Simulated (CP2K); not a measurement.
# BHF2 (SMILES FBF) at revPBE-D3(BJ)/TZV2P-MOLOPT-PBE-GTH (core potential)

Aim: the vertical ionisation energy of BHF2 at revPBE-D3(BJ)/TZV2P-MOLOPT-PBE-GTH (core potential), from 2 runs. 

Program for the calculation: CP2K 2026.2.

1 further run of the same task is left out (set aside as unsound or not needed).

## (1) The structure to begin with

BHF2 has 4 atoms, charge 0, and is taken as a singlet. As SMILES, `FBF`. Geometry: relaxed at PBE0-D4/def2-TZVP.

Bond lengths: F1–B2 1.313 Å, B2–F3 1.313 Å, B2–H4 1.191 Å. Angles: F1–B2–F3 118.1°, F1–B2–H4 121.0°, F3–B2–H4 121.0°.

## (2) A single-point energy at revPBE-D3(BJ)/TZV2P-MOLOPT-PBE-GTH (core potential)

File molecule.xyz:

```xyz
4

F      1.154300     0.456900    -0.361900
B     -0.001900    -0.031000     0.025200
F     -1.095400     0.528700    -0.438900
H     -0.057000    -0.954600     0.775600
```

File run.inp:

```
&global
 project_name run
 run_type ENERGY
 print_level MEDIUM
&end
&force_eval
 method QS
 &dft
  basis_set_file_name BASIS_MOLOPT_UZH
  potential_file_name POTENTIAL_UZH
  ! Quickstep
  &qs
   method GPW
   eps_default 1.0E-10
  &end
  ! plane-wave cutoff in Ry
  &mgrid
   cutoff 400
   rel_cutoff 50
   ngrids 4
  &end
  &poisson
   periodic NONE
   poisson_solver MULTIPOLE
  &end
  ! SCF settings
  &scf
   scf_guess ATOMIC
   eps_scf 1.0E-06
   max_scf 100
   added_mos 10
   &diagonalization
    algorithm STANDARD
   &end
   &mixing
    method DIRECT_P_MIXING
    alpha 0.4
   &end
  &end
  &xc
   &xc_functional
    &pbe
     parametrization REVPBE
    &end
   &end
   &vdw_potential
    potential_type PAIR_POTENTIAL
    &pair_potential
     type DFTD3(BJ)
     parameter_file_name dftd3.dat
     reference_functional revPBE
     r_cutoff 15
    &end
   &end
  &end
  ! extra output
  &print
   &moments
    periodic F
    reference COM
    max_moment 1
   &end
   &mo ON
    energies T
    occupation_numbers T
    ndigits 6
    &each
     qs_scf 0
    &end
    add_last NUMERIC
   &end
   &hirshfeld OFF
   &end
  &end
 &end
 &subsys
  &cell
   abc 9.2 8.5 8.2
   periodic NONE
  &end
  &topology
   coord_file_name molecule.xyz
   coord_file_format XYZ
   &center_coordinates
   &end
  &end
  &kind F
   basis_set TZV2P-MOLOPT-PBE-GTH-q7
   potential GTH-PBE-q7
  &end
  &kind B
   basis_set TZV2P-MOLOPT-PBE-GTH-q3
   potential GTH-PBE-q3
  &end
  &kind H
   basis_set TZV2P-MOLOPT-PBE-GTH-q1
   potential GTH-PBE-q1
  &end
 &end
&end
```

Command:

```
$ OMP_NUM_THREADS=1 cp2k.psmp -i run.inp -o run.out
```

The log of the run, shortened:

```text
CP2K| version string:                                       CP2K version 2026.2
[...]
 GLOBAL| Method name                                                        CP2K
[...]
 GLOBAL| Run type                                                         ENERGY
[...]
 DFT| Spin restricted Kohn-Sham (RKS) calculation                            RKS
 DFT| Multiplicity                                                             1
[...]
 DFT| Charge                                                                   0
[...]
 FUNCTIONAL| PBE:
[...]
 QS| Method:                                                                 GPW
[...]
 QS| Density cutoff [a.u.]:                                                200.0
[...]
 QS| Relative density cutoff [a.u.]:                                        25.0
[...]
                             - Atoms:                                          4
[...]
                             - Spherical basis functions:                    101
[...]
 Number of electrons:                                                         18
[...]
     1 P_Mix/Diag. 0.40E+00    1.4     1.27413949       -51.8470037002 -5.18E+01
[...]
    14 DIIS/Diag.  0.34E-06    1.1     0.00000055       -52.0607157594 -1.49E-12
  *** SCF run converged in    14 steps ***
[...]
  Overlap energy of the core charge distribution:               0.00000404999598
  Self energy of the core charge distribution:               -136.16726424158099
  Core Hamiltonian energy:                                     38.92852296700064
  Hartree energy:                                              56.01932781568529
  Exchange-correlation energy:                                -10.83846013833211
  Dispersion energy:                                           -0.00284621216640
  Total energy:                                               -52.06071575939757
[...]
                     Mulliken Population Analysis
 #  Atom  Element  Kind  Atomic population                           Net charge
       1     F        1          7.277159                             -0.277159
       2     B        2          2.422430                              0.577570
       3     F        1          7.277389                             -0.277389
       4     H        3          1.023022                             -0.023022
 # Total charge                             18.000000                 -0.000000
[...]
  Dipole moment [Debye]
    X= -0.3696876E-01 Y= -0.6154071E+00 Z=  0.5001999E+00  Total=      0.7939097
 ENERGY| Total FORCE_EVAL ( QS ) energy [hartree]            -52.060715759397574
[...]
```

Wall time 20 s (1 thread of Intel Xeon Platinum 8488C (Sapphire Rapids), shared host); peak memory 0.64 GiB.

## (3) The doublet cation at the same level

File molecule.inp:

```
&FORCE_EVAL
   METHOD Quickstep
   &DFT
      BASIS_SET_FILE_NAME BASIS_MOLOPT_UZH
      POTENTIAL_FILE_NAME POTENTIAL_UZH
      CHARGE 1
      MULTIPLICITY 2
      LSD T
      &QS
         METHOD GPW
         EPS_DEFAULT 1.0E-10
      &END
      &MGRID
         CUTOFF 400
         REL_CUTOFF 50
         NGRIDS 4
      &END
      ! cluster boundary conditions
      &POISSON
         PERIODIC NONE
         POISSON_SOLVER MULTIPOLE
      &END
      &SCF
         SCF_GUESS ATOMIC
         EPS_SCF 1.0E-06
         MAX_SCF 30
         &OT ON
            MINIMIZER CG
            PRECONDITIONER FULL_ALL
         &END
         &OUTER_SCF
            EPS_SCF 1.0E-06
            MAX_SCF 8
         &END
      &END
      &XC
         &XC_FUNCTIONAL
            &PBE
               PARAMETRIZATION REVPBE
            &END
         &END
         &VDW_POTENTIAL
            POTENTIAL_TYPE PAIR_POTENTIAL
            &PAIR_POTENTIAL
               TYPE DFTD3(BJ)
               PARAMETER_FILE_NAME dftd3.dat
               REFERENCE_FUNCTIONAL revPBE
               R_CUTOFF 15
            &END
         &END
      &END
      &PRINT
         &MOMENTS
            PERIODIC F
            REFERENCE COM
            MAX_MOMENT 1
         &END
         &MO_CUBES
            NLUMO 3
            NHOMO -1
            WRITE_CUBE F
         &END
         &HIRSHFELD OFF
         &END
      &END
   &END
   ! structure
   &SUBSYS
      ! box in angstrom
      &CELL
         ABC [angstrom] 9.2 8.5 8.2
         PERIODIC NONE
      &END
      &COORD
         F      1.154300     0.456900    -0.361900
         B     -0.001900    -0.031000     0.025200
         F     -1.095400     0.528700    -0.438900
         H     -0.057000    -0.954600     0.775600
      &END
      &TOPOLOGY
         &CENTER_COORDINATES
         &END
      &END
      &KIND F
         BASIS_SET TZV2P-MOLOPT-PBE-GTH-q7
         POTENTIAL GTH-PBE-q7
      &END
      &KIND B
         BASIS_SET TZV2P-MOLOPT-PBE-GTH-q3
         POTENTIAL GTH-PBE-q3
      &END
      &KIND H
         BASIS_SET TZV2P-MOLOPT-PBE-GTH-q1
         POTENTIAL GTH-PBE-q1
      &END
   &END
&END

&GLOBAL
   PROJECT_NAME molecule
   RUN_TYPE ENERGY
   PRINT_LEVEL MEDIUM
&END
```

Command:

```
$ OMP_NUM_THREADS=1 cp2k.psmp -i molecule.inp > molecule.out 2>&1
```

The log of the run, shortened:

```text
CP2K| version string:                                       CP2K version 2026.2
[...]
 GLOBAL| Method name                                                        CP2K
[...]
 GLOBAL| Run type                                                         ENERGY
[...]
 DFT| Spin unrestricted (spin-polarized) Kohn-Sham calculation               UKS
 DFT| Multiplicity                                                             2
[...]
 DFT| Charge                                                                   1
[...]
 FUNCTIONAL| PBE:
[...]
 QS| Method:                                                                 GPW
[...]
 QS| Density cutoff [a.u.]:                                                200.0
[...]
 QS| Relative density cutoff [a.u.]:                                        25.0
[...]
                             - Atoms:                                          4
[...]
                             - Spherical basis functions:                    101
[...]
 Number of electrons:                                                          9
[...]
     1 OT CG       0.15E+00    2.7     0.07663826       -50.0261957713 -5.00E+01
[...]
     5 OT CG       0.44E+00    3.6     0.00000083       -51.5661743167 -1.31E-09
  *** SCF run converged in     5 steps ***
[...]
  Overlap energy of the core charge distribution:               0.00000404999598
  Self energy of the core charge distribution:               -136.16726424158099
  Core Hamiltonian energy:                                     38.34828865353353
  Hartree energy:                                              56.68755781696800
  Exchange-correlation energy:                                -10.43191438348484
  Dispersion energy:                                           -0.00284621216640
  Total energy:                                               -51.56617431673472
[...]
  Dipole moment [Debye]
    X= -0.1556634E+00 Y= -0.2603511E+01 Z=  0.2116613E+01  Total=      3.3589511
[...]
 WARNING : did not converge in ot_eigensolver
 number of iterations          299  exceeded maximum
 current gradient / target gradient   2.7513485978362663E-004  /    1.0000000000000001E-005
[...]
 WARNING : did not converge in ot_eigensolver
 number of iterations          299  exceeded maximum
 current gradient / target gradient   4.6184949186335594E-004  /    1.0000000000000001E-005
[...]
 HOMO - LUMO gap [eV] :    0.856284
 ENERGY| Total FORCE_EVAL ( QS ) energy [hartree]            -51.566174316734717
[...]
```

It took 2.5 min on 1 thread of Intel Xeon Platinum 8488C (Sapphire Rapids), shared host; peak memory 0.78 GiB.

## (4) Results

Level: revPBE-D3(BJ)/TZV2P-MOLOPT-PBE-GTH (core potential).

```
                                          quantity         value
                        singlet BHF2: total energy  -52.06072 Eh
                       singlet BHF2: dipole moment        0.79 D
                         singlet BHF2: HOMO energy      -9.09 eV
                         singlet BHF2: LUMO energy      -1.28 eV
                       singlet BHF2: HOMO–LUMO gap       7.80 eV
                   singlet BHF2: dispersion energy  -7.47 kJ/mol
                      doublet cation: total energy  -51.56617 Eh
doublet cation: HOMO energy (highest over α and β)     -18.68 eV
 doublet cation: LUMO energy (lowest over α and β)     -17.82 eV
                 doublet cation: dispersion energy  -7.47 kJ/mol
                              doublet cation: ⟨S²⟩         0.753
vertical ionisation energy (to the doublet cation)     13.457 eV
```

In words: Removing an electron at fixed nuclei costs 13.46 eV (1298 kJ/mol). The negative HOMO energy of the first species, 9.09 eV, lies 4.37 eV below that difference.
